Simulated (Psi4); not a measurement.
# AlH (SMILES [AlH]): r2SCAN/cc-pVTZ (density fitting with cc-pvtz-jkfit, sweep point 4)

Aim: the vertical ionisation energy of AlH at r2SCAN/cc-pVTZ (density fitting with cc-pvtz-jkfit, sweep point 4), from 2 runs. 

The results are computed with Psi4 1.11.

## (1) The structure to begin with

AlH: 2 atoms, total charge 0, spin state singlet. As SMILES, `[AlH]`. Geometry: a GFN2-xTB relaxation, a rough one for these elements and not checked as a minimum.

Bond lengths: Al1–H2 1.613 Å.

## (2) The energy at r2SCAN/cc-pVTZ (density fitting with cc-pvtz-jkfit, sweep point 4)

job.inp reads:

```
memory 1.6 GB

molecule {
  0 1
  Al     0.00000000     0.00000000     0.00000000
  H      0.00000000     0.00000000     3.04901641
  units bohr
  symmetry c1
}

set reference rks
set puream true
set scf_type df
set dft_radial_points 99
set dft_spherical_points 590
set df_basis_scf cc-pvtz-jkfit

E, wfn = energy("r2scan/cc-pVTZ", return_wfn=True)
print_variables()
```

Launch:

```sh
$ psi4 -i job.inp -o job.out -n 1
```

job.out:

```text
[...]
  Running in c1 symmetry.
[...]
  Nuclear repulsion =    4.263670066636342
[...]
  Multiplicity = 1
[...]
  Nalpha       = 7
  Nbeta        = 7
[...]
    Number of basis functions: 48
[...]
   @DF-RKS iter   1:  -242.91876126629586   -3.04874e-01   4.42104e-03 ADIIS/DIIS
[...]
   @DF-RKS iter   6:  -242.94396018198495   -6.96837e-08   5.00089e-07 DIIS
[...]
    Orbital Energies [Eh]
    ---------------------
    Doubly Occupied:
       1A    -55.783056     2A     -4.075965     3A     -2.616400
       4A     -2.616400     5A     -2.606989     6A     -0.342794
       7A     -0.185392
[...]
  @DF-RKS Final Energy:  -242.94396018198495
   => Energetics <=
    Nuclear Repulsion Energy =              4.2636700666363421
    One-Electron Energy =                -345.8875917802116646
    Two-Electron Energy =                 117.5993437534610280
    DFT Exchange-Correlation Energy =     -18.9193822218706558
    Empirical Dispersion Energy =           0.0000000000000000
    VV10 Nonlocal Energy =                  0.0000000000000000
    Total Energy =                       -242.9439601819849486
[...]
 Multipole Moments:
 ------------------------------------------------------------------------------------
     Multipole            Electronic (a.u.)      Nuclear  (a.u.)        Total (a.u.)
 ------------------------------------------------------------------------------------
 L = 1.  Multiply by 2.5417464519 to convert [e a0] to [Debye]
 Dipole X            :         -0.0000000            0.0000000           -0.0000000
 Dipole Y            :         -0.0000000            0.0000000           -0.0000000
 Dipole Z            :         -1.4381781            1.5119950            0.0738169
 Magnitude           :                                                    0.0738169
[...]
```

It took 5.1 s on 1 thread of Intel Xeon Platinum 8488C (Sapphire Rapids), shared host; peak memory 0.67 GiB.

## (3) The doublet cation, same level

input.in reads:

```
memory 1600 mb

molecule geom {
  1 2
  Al     0.00000000     0.00000000     0.00000000
  H      0.00000000     0.00000000     3.04901641
  units au
  symmetry c1
}

set globals {
  basis                cc-pVTZ
  reference            uks
  puream               true
  scf_type             df
  dft_radial_points    99
  dft_spherical_points 590
  df_basis_scf         cc-pvtz-jkfit
  maxiter              150
}

e_tot, wfn = energy("r2scan", return_wfn=True)
print_variables()
```

Launch:

```sh
$ psi4 -i input.in -o input.out -n 1
```

input.out:

```text
[...]
  Running in c1 symmetry.
[...]
  Nuclear repulsion =    4.263670066636342
[...]
  Multiplicity = 2
[...]
  Nalpha       = 7
  Nbeta        = 6
[...]
    Number of basis functions: 48
[...]
   @DF-UKS iter   1:  -242.62560565947777   -1.17183e-02   3.55408e-03 DIIS/ADIIS
[...]
   @DF-UKS iter   8:  -242.65025105230788   -7.31853e-09   8.47156e-08 DIIS
[...]
   @S^2 Observed:                7.626331629E-01
[...]
    Orbital Energies [Eh]
    ---------------------
    Alpha Occupied:
       1A    -56.114882     2A     -4.402763     3A     -2.942773
       4A     -2.942773     5A     -2.936556     6A     -0.634309
       7A     -0.491074
    Alpha Virtual:
       8A     -0.338526     9A     -0.338526    10A     -0.190178
      11A     -0.085811    12A     -0.085811    13A     -0.063262
      14A     -0.056790    15A     -0.056788    16A     -0.013190
      17A      0.025799    18A      0.025799    19A      0.107006
      20A      0.199247    21A      0.389922    22A      0.389922
      23A      0.449905    24A      0.449905    25A      0.470281
[...]
  @DF-UKS Final Energy:  -242.65025105230788
   => Energetics <=
    Nuclear Repulsion Energy =              4.2636700666363421
    One-Electron Energy =                -341.5179165504450793
    Two-Electron Energy =                 113.2991881022582703
    DFT Exchange-Correlation Energy =     -18.6951926707573826
    Empirical Dispersion Energy =           0.0000000000000000
    VV10 Nonlocal Energy =                  0.0000000000000000
    Total Energy =                       -242.6502510523078797
[...]
 Multipole Moments:
 ------------------------------------------------------------------------------------
     Multipole            Electronic (a.u.)      Nuclear  (a.u.)        Total (a.u.)
 ------------------------------------------------------------------------------------
 L = 1.  Multiply by 2.5417464519 to convert [e a0] to [Debye]
 Dipole X            :         -0.0000000            0.0000000           -0.0000000
 Dipole Y            :         -0.0000000            0.0000000           -0.0000000
 Dipole Z            :         -1.6730857            1.5119950           -0.1610907
 Magnitude           :                                                    0.1610907
[...]
```

Run time: 6.9 s. Hardware: 1 thread of Intel Xeon Platinum 8488C (Sapphire Rapids), shared host; peak memory 0.67 GiB.

## (4) Outcome

Level: r2SCAN/cc-pVTZ (density fitting with cc-pvtz-jkfit, sweep point 4).

| quantity | value |
| --- | --- |
| singlet AlH: total energy | -242.94396 Eh |
| singlet AlH: dipole moment | 0.19 D |
| singlet AlH: HOMO energy | -5.04 eV |
| singlet AlH: LUMO energy | -2.35 eV |
| singlet AlH: HOMO–LUMO gap | 2.69 eV |
| doublet cation: total energy | -242.65025 Eh |
| doublet cation: HOMO energy (highest over α and β) | -13.36 eV |
| doublet cation: LUMO energy (lowest over α and β) | -10.72 eV |
| doublet cation: ⟨S²⟩ | 0.763 |
| vertical ionisation energy (to the doublet cation) | 7.992 eV |

What this shows: The vertical ionisation energy comes to 7.99 eV (184 kcal/mol). −ε(HOMO) before ionisation, 5.04 eV, is 2.95 eV below this ionisation energy.
